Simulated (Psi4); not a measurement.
**C3H7N (azetidine) at MP3/cc-pVDZ**

What is the vertical singlet–triplet gap of C3H7N (azetidine) at MP3/cc-pVDZ? 

The calculation is run with Psi4 1.11.

1 further run of the same task is left out (set aside as unsound or not needed). Runs told in other sessions of the task aren't counted.

## 1. Starting point

The species is C3H7N (11 atoms), meant as a singlet with charge 0. SMILES: `C1CNC1`. The shape is that of a PBE0-D4/def2-TZVP optimisation.

Bond lengths: C1–C2 1.537 Å, C2–N3 1.472 Å, C1–C4 1.537 Å, N3–C4 1.472 Å, C1–H5 1.090 Å, C1–H6 1.089 Å, C2–H7 1.099 Å, C2–H8 1.093 Å, N3–H9 1.012 Å, C4–H10 1.099 Å, C4–H11 1.093 Å. Some angles: C1–C2–N3 88.6°, C2–C1–C4 85.6°, C2–N3–C4 90.4°, C1–C4–N3 88.6°, C1–C2–H7 111.6°, C1–C2–H8 118.0°, N3–C2–H7 114.1°, N3–C2–H8 114.8°, C2–C1–H5 112.1°, C2–C1–H6 117.8°.

## 2. A single-point energy at MP3/cc-pVDZ

c3h7n.xyz reads:

```xyz
11
C3H7N
C     -0.695400     0.475810    -0.497970
C     -0.594330    -0.329730     0.806540
N      0.647910    -0.931170     0.296130
C      0.802540     0.175340    -0.661540
H     -1.300640    -0.032390    -1.248690
H     -0.999030     1.519150    -0.427920
H     -0.450250     0.325550     1.676690
H     -1.391130    -1.043390     1.031510
H      1.395250    -1.041810     0.969150
H      1.423960     1.003210    -0.293070
H      1.161100    -0.120580    -1.650830
```

calc.py reads:

```python
import psi4

psi4.set_memory('2200 MB')
psi4.set_num_threads(1)
psi4.core.set_output_file('output.dat', False)

with open('c3h7n.xyz') as f:
    atoms = ''.join(f.readlines()[2:])
mol = psi4.geometry('0 1\n' + atoms + 'symmetry c1\nno_reorient\nno_com')

psi4.set_options({
    'basis': 'cc-pVDZ',
    'puream': True,
    'e_convergence': 1e-09,
    'd_convergence': 1e-08,
    'scf_type': 'pk',
    'num_frozen_docc': 4,
    'mp_type': 'conv',
})

result = psi4.energy('mp3', molecule=mol)
print('E =', round(result, 9))
```

Run with:

```sh
$ python calc.py
```

output.dat:

```text
[...]
  Running in c1 symmetry.
[...]
  Nuclear repulsion =  129.351746507173630
[...]
  Multiplicity = 1
[...]
  Nalpha       = 16
  Nbeta        = 16
[...]
    Number of basis functions: 91
[...]
   @RHF iter   1:  -171.99290420341754   -2.10752e-01   4.35672e-03 ADIIS/DIIS
[...]
   @RHF iter  11:  -172.09288987274940   -1.16529e-11   7.46638e-09 DIIS
[...]
    Orbital Energies [Eh]
    ---------------------
    Doubly Occupied:
       1A    -15.534688     2A    -11.249373     3A    -11.249369
       4A    -11.223222     5A     -1.231850     6A     -0.969898
       7A     -0.908913     8A     -0.761590     9A     -0.688570
      10A     -0.652293    11A     -0.549499    12A     -0.527873
      13A     -0.514603    14A     -0.467943    15A     -0.451960
      16A     -0.366607
[...]
  @RHF Final Energy:  -172.09288987274940
   => Energetics <=
    Nuclear Repulsion Energy =            129.3517465071736297
    One-Electron Energy =                -488.1927656059094147
    Two-Electron Energy =                 186.7481292259863892
    Total Energy =                       -172.0928898727493959
[...]
 Multipole Moments:
 ------------------------------------------------------------------------------------
     Multipole            Electronic (a.u.)      Nuclear  (a.u.)        Total (a.u.)
 ------------------------------------------------------------------------------------
 L = 1.  Multiply by 2.5417464519 to convert [e a0] to [Debye]
 Dipole X            :         -2.6801705            2.7429186            0.0627481
 Dipole Y            :          7.9717656           -7.5209777            0.4507879
 Dipole Z            :          0.1922497            0.0225444            0.2147941
 Magnitude           :                                                    0.5032729
[...]
	SCS-MP2 Total Energy (a.u.)        :  -172.67892107434577
	SOS-MP2 Total Energy (a.u.)        :  -172.67694291240755
[...]
	SOS-PI-MP2 Total Energy (a.u.)     :  -172.72187006930432
[...]
	MP2 Total Energy (a.u.)            :  -172.68287739822219
[...]
	SCS-MP3 Total Energy (a.u.)        :  -172.68883699323351
[...]
	MP3 Total Energy (a.u.)            :  -172.72254107377313
[...]
```

Standard output:

```text
E = -172.722541074
```

Wall time 14 s (1 thread of Intel Xeon Platinum 8259CL at 2.50GHz (Skylake/Cascade Lake), shared host); peak memory 0.67 GiB.

## 3. The triplet at the same level

c3h7n.in reads:

```
memory 2.2 GB

molecule {
  0 3
  C     -0.695400     0.475810    -0.497970
  C     -0.594330    -0.329730     0.806540
  N      0.647910    -0.931170     0.296130
  C      0.802540     0.175340    -0.661540
  H     -1.300640    -0.032390    -1.248690
  H     -0.999030     1.519150    -0.427920
  H     -0.450250     0.325550     1.676690
  H     -1.391130    -1.043390     1.031510
  H      1.395250    -1.041810     0.969150
  H      1.423960     1.003210    -0.293070
  H      1.161100    -0.120580    -1.650830
  symmetry c1
  no_reorient
  no_com
}

set globals {
  basis           cc-pVDZ
  reference       uhf
  puream          true
  e_convergence   1e-09
  d_convergence   1e-08
  scf_type        pk
  num_frozen_docc 4
  maxiter         100
  mp_type         conv
}

energy('mp3')
print_variables()
```

Run with:

```sh
$ psi4 -i c3h7n.in -o c3h7n.out -n 1
```

c3h7n.out:

```text
[...]
  Running in c1 symmetry.
[...]
  Nuclear repulsion =  129.351746507173630
[...]
  Multiplicity = 3
[...]
  Nalpha       = 17
  Nbeta        = 15
[...]
    Number of basis functions: 91
[...]
   @UHF iter   1:  -171.67245305075892    1.09699e-01   4.39065e-03 DIIS/ADIIS
[...]
   @UHF iter  18:  -171.86535186156706   -2.64322e-12   4.81642e-09 DIIS
[...]
   @S^2 Observed:                2.012090546E+00
[...]
    Orbital Energies [Eh]
    ---------------------
    Alpha Occupied:
       1A    -15.682897     2A    -11.293776     3A    -11.293765
       4A    -11.257280     5A     -1.353249     6A     -1.047021
       7A     -0.965007     8A     -0.815694     9A     -0.775714
      10A     -0.727460    11A     -0.635230    12A     -0.598424
      13A     -0.582041    14A     -0.531007    15A     -0.496960
      16A     -0.494274    17A     -0.073373
    Alpha Virtual:
      18A      0.167676    19A      0.193410    20A      0.197422
      21A      0.233690    22A      0.259885    23A      0.266533
      24A      0.285746    25A      0.305531    26A      0.357029
[...]
  @UHF Final Energy:  -171.86535186156706
   => Energetics <=
    Nuclear Repulsion Energy =            129.3517465071736297
    One-Electron Energy =                -486.2063596417716553
    Two-Electron Energy =                 184.9892612730309622
    Total Energy =                       -171.8653518615670635
  UHF NO Occupations:
  HONO-2 :   15  A 1.9980551
  HONO-1 :   16  A 1.0000000
  HONO-0 :   17  A 1.0000000
  LUNO+0 :   18  A 0.0019449
  LUNO+1 :   19  A 0.0017842
[...]
 Multipole Moments:
 ------------------------------------------------------------------------------------
     Multipole            Electronic (a.u.)      Nuclear  (a.u.)        Total (a.u.)
 ------------------------------------------------------------------------------------
 L = 1.  Multiply by 2.5417464519 to convert [e a0] to [Debye]
 Dipole X            :         -4.0743981            2.7429186           -1.3314795
 Dipole Y            :          8.0431067           -7.5209777            0.5221290
 Dipole Z            :         -1.1098004            0.0225444           -1.0872560
 Magnitude           :                                                    1.7965473
[...]
	SCS-MP2 Total Energy (a.u.)        :  -172.42357525507987
	SOS-MP2 Total Energy (a.u.)        :  -172.42018430314789
[...]
	SOS-PI-MP2 Total Energy (a.u.)     :  -172.46286372173103
[...]
	MP2 Total Energy (a.u.)            :  -172.43035715894382
[...]
	SCS-MP3 Total Energy (a.u.)        :  -172.43434110493911
[...]
	MP3 Total Energy (a.u.)            :  -172.47342055838084
[...]
```

Wall time 22 s (1 thread of Intel Xeon Platinum 8259CL at 2.50GHz (Skylake/Cascade Lake), shared host); peak memory 0.74 GiB.

## 4. What came out

Level: MP3/cc-pVDZ, 4 core orbitals frozen.

| quantity | value |
| --- | --- |
| singlet: total energy | -172.72254 Eh |
| singlet: HOMO energy (Hartree–Fock orbitals) | -9.98 eV |
| singlet: LUMO energy (Hartree–Fock orbitals) | 4.94 eV |
| singlet: HOMO–LUMO gap (Hartree–Fock orbitals) | 14.92 eV |
| singlet: correlation energy (4 core orbitals frozen) | -629.7 mEh |
| triplet: total energy | -172.47342 Eh |
| triplet: HOMO energy (Hartree–Fock orbitals) (highest over α and β) | -2.00 eV |
| triplet: LUMO energy (Hartree–Fock orbitals) (lowest over α and β) | 1.02 eV |
| triplet: correlation energy (4 core orbitals frozen) | -608.1 mEh |
| triplet: ⟨S²⟩ of the reference determinant | 2.012 |
| vertical energy of the triplet above the singlet | 6.779 eV |

**Reading.** At this shape the triplet lies 6.78 eV (654 kJ/mol) above the singlet.
